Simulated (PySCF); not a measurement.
System: rock-salt LiF. Method: PBE0 (PySCF, GTH pseudopotentials, Gaussian basis).

The same calculation (at the measured cell, 8.158 Å³/atom) with different numerical settings; throughout: k mesh 2×2×2:

| run | basis | gap on the mesh (eV) | total energy (eV/atom) |
|---|---|---|---|
| 1 | DZ | 12.227 | -433.1972 |
| 2 | TZ | 12.234 | -433.3199 |
| 3 | QZ | 12.196 | -433.3393 |

In the column total energy (eV/atom) the first row differs from the last by +0.1421 and the next to last by +0.0194.

The last row is no converged limit: other settings stay fixed.
